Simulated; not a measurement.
Input file:

```yaml
crystal:
  periodic: [false, false, false]
  atoms:
    - {symbol: H, position_ang: [0.000000, 0.000000, -1.208000]}
    - {symbol: H, position_ang: [0.000000, 0.000000, -0.463000]}
    - {symbol: Br, position_ang: [0.000000, 0.000000, 1.671000]}
basis:
  gaussian: {orbitals: def2-mTZVP}
magnetization: {spin_polarized: true, initial_magnetization: 1}
hamiltonian: {xc: {name: B3LYP}}
correlation: {method: ccsd_t, electrons: outside_noble_gas}
accuracy: high
```

```sh
$ dft run in.yaml --threads 1 --pin off --events-out ev --progress --plain --max-ram 2393MiB
```

Output:

```
631 factors; integrals over basis functions are off by at most 4.8e-9 eV
mean field evaluation 1: about -70077.6580 eV, gradient 6.2e0 eV
mean field evaluation 2: about -70077.6758 eV, gradient 6.2e0 eV
mean field evaluation 4: about -70077.8503 eV, gradient 8.8e-1 eV
mean field evaluation 8: about -70077.8524 eV, gradient 1.8e-2 eV
mean field evaluation 16: about -70077.8524 eV, gradient 3.0e-6 eV
mean field evaluation 32: about -70077.8521 eV, gradient 3.7e-2 eV
mean field -70077.85241223 eV, -2575.3135756751 hartree, gradient 4.4e-8 eV, S^2 0.752682; 4 other end points of the search recorded, 0 dependent functions left out
14 core orbitals not correlated: weight in the atoms' cores, before any rotation towards them, 1.000 or more for the frozen orbitals, at most 0.000 for the correlated occupied ones
reference -70028.45965474 eV, -2573.4984253169 hartree; 5, 4 occupied and 23, 24 virtual orbitals, 631 factors
second order -3.56935584 eV of doubles, -0.16348766 eV of singles
cycle   1  -4.11602854 eV  change   -3.9e-1 eV  update   4.1e-2
cycle   2  -4.23389818 eV  change   -1.2e-1 eV  update   1.5e-2
cycle   3  -4.25195412 eV  change   -1.8e-2 eV  update   4.5e-3
cycle   4  -4.25313968 eV  change   -1.2e-3 eV  update   1.9e-3
cycle   5  -4.25307084 eV  change    6.9e-5 eV  update   6.3e-4
cycle   6  -4.25313210 eV  change   -6.1e-5 eV  update   1.4e-4
cycle   7  -4.25315899 eV  change   -2.7e-5 eV  update   5.9e-5
cycle   8  -4.25315328 eV  change    5.7e-6 eV  update   2.4e-5
cycle   9  -4.25315257 eV  change    7.1e-7 eV  update   6.2e-6
cycle  10  -4.25315349 eV  change   -9.3e-7 eV  update   1.7e-6
cycle  11  -4.25315340 eV  change    9.5e-8 eV  update   5.4e-7
cycle  12  -4.25315337 eV  change    2.5e-8 eV  update   1.8e-7
cycle  13  -4.25315341 eV  change   -3.1e-8 eV  update   4.9e-8
cycle  14  -4.25315339 eV  change    1.9e-8 eV  update   2.3e-8
cycle  15  -4.25315336 eV  change    2.2e-8 eV  update   1.2e-8
cycle  16  -4.25315335 eV  change    1.2e-8 eV  update   4.4e-8
cycle  17  -4.25315335 eV  change    4.8e-9 eV  update   1.3e-8
cycle  18  -4.25315335 eV  change    2.3e-9 eV  update   2.6e-9
cycle  19  -4.25315334 eV  change   3.5e-10 eV  update  6.9e-10
perturbative correction -0.06578648 eV, -0.0024176086 hartree
Total energy: -70032.77859457 eV, -2573.6571434281 hartree
```

Ran on 1 thread of Arm Neoverse V1, shared host: 5.5 s wall, 0.14 GiB peak host memory.
